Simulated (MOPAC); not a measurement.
**C2H6N− (SMILES C[N-]C) at AM1**

What is the adiabatic ionisation energy of C2H6N− at AM1? 

The results are computed with MOPAC 23.2.5.

3 further runs of the same task are left out: 1 that didn't finish, 2 set aside as unsound or not needed.

### 1 The molecule

C2H6N−: 9 atoms, total charge -1, spin state singlet. As SMILES, `C[N-]C`. All atoms were displaced at random from a relaxed shape. The run starts from this shape.

Bond lengths: C1–N2 1.394 Å, N2–C3 1.440 Å, C1–H4 1.154 Å, C1–H5 1.085 Å, C1–H6 1.147 Å, C3–H7 1.100 Å, C3–H8 1.088 Å, C3–H9 1.147 Å. Some angles: C1–N2–C3 109.0°, N2–C1–H4 115.1°, N2–C1–H5 110.7°, N2–C1–H6 115.2°, N2–C3–H7 114.5°, N2–C3–H8 110.6°, N2–C3–H9 112.4°, H4–C1–H5 106.1°, H4–C1–H6 102.2°, H5–C1–H6 106.7°.

### 2 A structure relaxation at AM1

run.mop

```
am1 bonds disp gnorm=0.02 charge=-1 cycles=300 precise aux(precision=6) threads=1
C2H6N, AM1
C[N-]C
C     -0.216002     0.816270    -0.775882
N      0.463232    -0.396813    -0.670319
C      0.295819    -0.914114     0.662597
H     -1.350075     0.761524    -0.569626
H     -0.110480     1.229881    -1.773586
H      0.125070     1.631443    -0.044300
H     -0.749434    -1.097455     0.952257
H      0.831268    -1.854687     0.777620
H      0.692259    -0.194786     1.463025
```

Started as:

```console
$ mopac run.mop
```

run.out, cut to the lines that bear on the results:

```text
MOPAC v23.2.5
AM1 CALCULATION RESULTS
[...]
 *  GNORM      - EXIT WHEN GRADIENT NORM DROPS BELOW 0.020
[...]
           Empirical Formula: C2 H6 N  =     9 atoms
      MOLECULAR POINT GROUP   :   C2v
[...]
 CYCLE:     1 TIME:   0.000 TIME LEFT:  2.00D  GRAD.:    88.693 HEAT:  25.98131
[...]
 CYCLE:    28 TIME:   0.000 TIME LEFT:  2.00D  GRAD.:     0.015 HEAT:  22.31893
[...]
     SCF FIELD WAS ACHIEVED
[...]
                              SUM =         22.31893 KCAL/MOL = FINAL HEAT OF FORMATION
          TOTAL ENERGY            =       -544.72732 EV
          ELECTRONIC ENERGY       =      -1575.16267 EV
          CORE-CORE REPULSION     =       1030.43535 EV
          COSMO AREA              =         89.87 SQUARE ANGSTROMS
          COSMO VOLUME            =         71.92 CUBIC ANGSTROMS
          GRADIENT NORM           =          0.01468          =       0.00489 PER ATOM
          IONIZATION POTENTIAL    =          1.049357 EV
          HOMO LUMO ENERGIES (EV) =         -1.049 10.007
          NO. OF FILLED LEVELS    =         10
          MOLECULAR WEIGHT        =         44.0761         POINT GROUP:  C2v
[...]
                             CARTESIAN COORDINATES
   1    C       -0.227164350     0.840378474    -0.794617736
   2    N        0.428255980    -0.372109926    -0.604404011
   3    C        0.313263085    -0.927261542     0.666213595
   4    H       -1.360599765     0.828227853    -0.638361616
   5    H       -0.058355636     1.179427197    -1.855672976
   6    H        0.110841902     1.704048702    -0.124444273
   7    H       -0.749304468    -1.173930104     1.011796939
   8    H        0.885903362    -1.897226684     0.689528868
   9    H        0.718823136    -0.294554494     1.529013920
           Empirical Formula: C2 H6 N  =     9 atoms
      MOLECULAR POINT GROUP   :   C2v
[...]
              NET ATOMIC CHARGES AND DIPOLE CONTRIBUTIONS
  ATOM NO.   TYPE          CHARGE      No. of ELECS.   s-Pop       p-Pop
    1          C           0.014591        3.9854     1.21431     2.77110
    2          N          -0.660925        5.6609     1.74826     3.91266
    3          C           0.014592        3.9854     1.21431     2.77109
    4          H          -0.087789        1.0878     1.08779
    5          H          -0.008483        1.0085     1.00848
    6          H          -0.087856        1.0879     1.08786
    7          H          -0.087904        1.0879     1.08790
    8          H          -0.008480        1.0085     1.00848
    9          H          -0.087746        1.0877     1.08775
 DIPOLE           X         Y         Z       TOTAL
 POINT-CHG.    -0.130     0.112     0.184     0.252
 HYBRID        -0.640     0.546     0.897     1.229
 SUM           -0.770     0.658     1.081     1.481
[...]
 * JOB ENDED NORMALLY *
[...]
```

Wall time 0.12 s (1 thread of AMD EPYC 7R43 (Zen 3), shared host).

The path in brief:

```csv
step,energy from the first frame kept (eV),largest force (eV/Å)
0,0.0000,2.4244
2,-0.1061,0.5552
4,-0.1220,0.2955
6,-0.1455,0.4956
8,-0.1548,0.3942
10,-0.1582,0.0613
12,-0.1587,0.0367
14,-0.1588,0.0061
16,-0.1588,0.0043
18,-0.1588,0.0042
20,-0.1588,0.0074
22,-0.1588,0.0091
24,-0.1588,0.0008
26,-0.1588,0.0005
27,-0.1588,0.0004
```

After the run. Bond lengths: C1–N2 1.391 Å, N2–C3 1.391 Å, C1–H4 1.144 Å, C1–H5 1.127 Å, C1–H6 1.144 Å, C3–H7 1.144 Å, C3–H8 1.127 Å, C3–H9 1.144 Å. Some angles: C1–N2–C3 115.7°, N2–C1–H4 116.0°, N2–C1–H5 108.7°, N2–C1–H6 116.0°, N2–C3–H7 116.0°, N2–C3–H8 108.7°, N2–C3–H9 116.0°, H4–C1–H5 106.3°, H4–C1–H6 102.7°, H5–C1–H6 106.3°.

### 3 Doublet neutral C2H6N: a structure relaxation at AM1

mol.mop

```
AM1 DISP GNORM=0.05 DOUBLET CYCLES=300 AUX(PRECISION=9) THREADS=1
C2H6N optimise

C     -0.227164 +1     0.840378 +1    -0.794618 +1
N      0.428256 +1    -0.372110 +1    -0.604404 +1
C      0.313263 +1    -0.927262 +1     0.666214 +1
H     -1.360600 +1     0.828228 +1    -0.638362 +1
H     -0.058356 +1     1.179427 +1    -1.855673 +1
H      0.110842 +1     1.704049 +1    -0.124444 +1
H     -0.749304 +1    -1.173930 +1     1.011797 +1
H      0.885903 +1    -1.897227 +1     0.689529 +1
H      0.718823 +1    -0.294554 +1     1.529014 +1
```

Started as:

```console
$ mopac mol.mop
```

mol.out, cut to the lines that bear on the results:

```text
MOPAC v23.2.5
AM1 CALCULATION RESULTS
[...]
 *  GNORM      - EXIT WHEN GRADIENT NORM DROPS BELOW 0.050
[...]
           Empirical Formula: C2 H6 N  =     9 atoms
      MOLECULAR POINT GROUP   :   C2v
[...]
 CYCLE:     1 TIME:   0.000 TIME LEFT:  2.00D  GRAD.:    79.225 HEAT:  28.79190
[...]
 CYCLE:    19 TIME:   0.000 TIME LEFT:  2.00D  GRAD.:     0.032 HEAT:  26.39830
[...]
     SCF FIELD WAS ACHIEVED
[...]
                              SUM =         26.39830 KCAL/MOL = FINAL HEAT OF FORMATION
          TOTAL ENERGY            =       -544.55042 EV
          ELECTRONIC ENERGY       =      -1573.41590 EV
          CORE-CORE REPULSION     =       1028.86548 EV
          COSMO AREA              =         90.18 SQUARE ANGSTROMS
          COSMO VOLUME            =         72.40 CUBIC ANGSTROMS
          GRADIENT NORM           =          0.03217          =       0.01072 PER ATOM
          IONIZATION POTENTIAL    =         10.137214 EV
          ALPHA SOMO LUMO (EV)    =        -10.137  3.537
          BETA  SOMO LUMO (EV)    =        -10.153  0.597
          NO. OF ALPHA ELECTRONS  =         10
          NO. OF BETA  ELECTRONS  =          9
          MOLECULAR WEIGHT        =         44.0761         POINT GROUP:  C2v
[...]
              NET ATOMIC CHARGES AND DIPOLE CONTRIBUTIONS
  ATOM NO.   TYPE          CHARGE      No. of ELECS.   s-Pop       p-Pop
    1          C          -0.193164        4.1932     1.23553     2.95763
    2          N          -0.150026        5.1500     1.76440     3.38562
    3          C          -0.193160        4.1932     1.23553     2.95763
    4          H           0.084478        0.9155     0.91552
    5          H           0.099602        0.9004     0.90040
    6          H           0.084100        0.9159     0.91590
    7          H           0.084501        0.9155     0.91550
    8          H           0.099607        0.9004     0.90039
    9          H           0.084063        0.9159     0.91594
 DIPOLE           X         Y         Z       TOTAL
 POINT-CHG.    -0.478     0.408     0.670     0.919
 HYBRID        -0.534     0.460     0.755     1.033
 SUM           -1.012     0.868     1.425     1.952
[...]
                    (S**2)  =    0.757217
[...]
 * JOB ENDED NORMALLY *
[...]
```

Run time: 0.1 s. Hardware: 1 thread of AMD EPYC 7R43 (Zen 3), shared host.

Step by step:

| step | energy from the first frame kept (eV) | largest force (eV/Å) |
| --- | --- | --- |
| 0 | 0.0000 | 2.2541 |
| 1 | -0.0644 | 1.1793 |
| 2 | -0.0759 | 1.5170 |
| 3 | -0.0924 | 0.5884 |
| 4 | -0.0973 | 0.3289 |
| 5 | -0.0992 | 0.2161 |
| 6 | -0.1013 | 0.1521 |
| 7 | -0.1019 | 0.1996 |
| 8 | -0.1025 | 0.1321 |
| 9 | -0.1030 | 0.0478 |
| 10 | -0.1032 | 0.0331 |
| 11 | -0.1036 | 0.0458 |
| 12 | -0.1037 | 0.0279 |
| 13 | -0.1038 | 0.0273 |
| 14 | -0.1038 | 0.0083 |
| 15 | -0.1038 | 0.0041 |
| 16 | -0.1038 | 0.0021 |
| 17 | -0.1038 | 0.0013 |
| 18 | -0.1038 | 0.0008 |

After the run. Bond lengths: C1–N2 1.416 Å, N2–C3 1.416 Å, C1–H4 1.125 Å, C1–H5 1.123 Å, C1–H6 1.125 Å, C3–H7 1.125 Å, C3–H8 1.123 Å, C3–H9 1.125 Å. Some angles: C1–N2–C3 116.0°, N2–C1–H4 112.0°, N2–C1–H5 108.1°, N2–C1–H6 112.1°, N2–C3–H7 112.0°, N2–C3–H8 108.1°, N2–C3–H9 112.1°, H4–C1–H5 108.5°, H4–C1–H6 107.6°, H5–C1–H6 108.5°.

### 4 Summary of results

At AM1:

| quantity | value |
| --- | --- |
| run 1, AM1: total energy at the end | -20.01836 Eh |
| run 1, AM1: HOMO energy | -1.05 eV |
| run 1, AM1: LUMO energy | 10.01 eV |
| run 1, AM1: HOMO–LUMO gap | 11.06 eV |
| run 1, AM1: heat of formation | 22.3 kcal/mol |
| doublet neutral C2H6N: total energy at the end | -20.01186 Eh |
| doublet neutral C2H6N: dipole moment | 1.95 D |
| doublet neutral C2H6N: HOMO energy (over α and β) | -10.14 eV |
| doublet neutral C2H6N: LUMO energy (over α and β) | 0.60 eV |
| doublet neutral C2H6N: heat of formation | 26.4 kcal/mol |
| doublet neutral C2H6N: ⟨S²⟩ | 0.757 |
| adiabatic ionisation energy (to the doublet neutral, no zero-point term) | 0.177 eV |

In words: The adiabatic ionisation energy (to the doublet neutral, no zero-point term) is 0.18 eV (4.1 kcal/mol). The optimisation (run 1, AM1) took 27 steps and changed the energy by -0.159 eV. The optimisation (doublet neutral C2H6N) took 18 steps and changed the energy by -0.104 eV.
